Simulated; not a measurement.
System: C₅H₁₀Si, net charge 0, singlet state. 
Geometry from a B3LYP-D3(BJ)/def2-TZVP optimisation:
```xyz
16

C      2.5183    -0.3663     0.0372
C      1.0263    -0.2365     0.0530
C      0.2006    -1.1896     0.4960
C     -1.2946    -0.9763     0.4773
Si    -1.4446     0.7638    -0.2592
C      0.4155     1.0531    -0.4639
H      2.9068    -0.2576    -0.9801
H      2.9833     0.4242     0.6342
H      2.8453    -1.3300     0.4288
H      0.5972    -2.1273     0.8745
H     -1.8008    -1.7363    -0.1251
H     -1.7226    -1.0492     1.4814
H     -2.0889     1.7362     0.6580
H     -2.1837     0.7939    -1.5456
H      0.7808     1.9124     0.1071
H      0.7098     1.2340    -1.5023
```
Charge 0, spin multiplicity 1.


Property: enthalpy of formation at 298 K (from the atomisation energy, B3LYP-D3(BJ)/def2-TZVP harmonic zero-point and thermal terms from the program, and the atoms' enthalpies of formation in the G2/97 table, which holds older values for B and Si; no spin-orbit terms, and no core term in the frozen-core levels), in kJ/mol. Correlated levels leave the core frozen unless marked. Open shells are spin-unrestricted. No spin-orbit coupling. Non-relativistic. The coupled-cluster limit lacks core correlation, which all-electron functionals hold. CBS(X,Y): correlation extrapolated as X^-3; Hartree-Fock from the larger set.

```json
[
 {"level": "HF/aug-cc-pV(Q+d)Z", "program": "unnamed code", "enthalpy of formation at 298 K (kJ/mol)": "1593.7"},
 {"level": "SVWN5/def2-TZVPD", "program": "unnamed code", "enthalpy of formation at 298 K (kJ/mol)": "-825.2"},
 {"level": "PBE/def2-TZVPD", "program": "unnamed code", "enthalpy of formation at 298 K (kJ/mol)": "-49.3"},
 {"level": "BLYP-D4/def2-TZVPD", "program": "unnamed code + dftd4", "enthalpy of formation at 298 K (kJ/mol)": "73.1"}
]
```

Estimate the value at CCSD(T)/CBS(cc-pV(T+d)Z,cc-pV(Q+d)Z) as computed with an electronic-structure code.

34.5 kJ/mol, so BLYP-D4/def2-TZVPD differs from it by 38.6 kJ/mol.
